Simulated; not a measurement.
in.yaml

```yaml
crystal:
  periodic: [false, false, false]
  atoms:
    - {symbol: B, position_ang: [0.000000, 0.203950, 1.893146]}
    - {symbol: C, position_ang: [0.000000, -0.292241, -1.411021]}
    - {symbol: H, position_ang: [0.000000, 1.294844, -3.491722]}
basis:
  gaussian: {orbitals: 6-31G}
correlation: {active_space: {window: {electrons: 6, orbitals: 6}, fixed_orbitals: true, states: [{multiplicity: 1, weights: [0.5, 0.5, 1]}]}}
output: {forces: true}
```

```sh
$ dft run in.yaml --threads 1 --pin off --events-out ev --progress --plain --max-ram 2393MiB
```

Question: Roughly how long does this take on 1 thread of INTEL XEON PLATINUM 8581C, shared host, and how much host memory?

Answer: 0.33 s wall and 0.19 GiB.

```
439 factors; integrals over basis functions are off by at most 1.2e-7 eV
mean field evaluation 1: about -1698.4825 eV, gradient 1.3e1 eV
mean field evaluation 2: about -1698.4824 eV, gradient 1.3e1 eV
mean field evaluation 4: about -1699.5024 eV, gradient 6.3e0 eV
mean field evaluation 8: about -1700.0997 eV, gradient 1.1e0 eV
mean field evaluation 16: about -1700.1249 eV, gradient 3.9e-3 eV
mean field evaluation 32: about -1697.5468 eV, gradient 5.8e0 eV
mean field evaluation 64: about -1700.0987 eV, gradient 1.0e0 eV
mean field evaluation 96: about -1700.1177 eV, gradient 8.3e-1 eV
mean field -1700.12494641 eV, -62.4784393946 hartree, gradient 2.3e-6 eV, S^2 0.000000; 11 other end points of the search recorded, 0 dependent functions left out
reference -1700.12494641 eV, -62.4784393946 hartree; 6, 6 occupied and 14, 14 virtual orbitals, 439 factors
state -1702.56879125 eV, -62.5682490359 hartree
state -1702.39685966 eV, -62.5619306664 hartree
state -1702.35667072 eV, -62.5604537500 hartree
the calculation of the forces begins
Total energy: -1702.41974809 eV, -62.5627718006 hartree
Atom 0 at     0.000000     0.203950     1.893146 Å, force     0.000000    -0.023398     0.534880 eV/Å
Atom 1 at     0.000000    -0.292241    -1.411021 Å, force    -0.000000    -0.010322    -0.274733 eV/Å
Atom 2 at     0.000000     1.294844    -3.491722 Å, force     0.000000     0.033720    -0.260147 eV/Å
Dipole moment:     0.000000     0.048549    -0.200071 e Å
```

The total printed last is the weighted mean of the 3 states, 0.149 eV above the lowest of them, and is no single state's energy.

Forces (eV/Å):
```
B    0.000 -0.023  0.535
C    0.000 -0.010 -0.275
H    0.000  0.034 -0.260
```

Hardware used: one thread of Intel Xeon Platinum 8581C. The machine was shared with other jobs. The program was a development build.
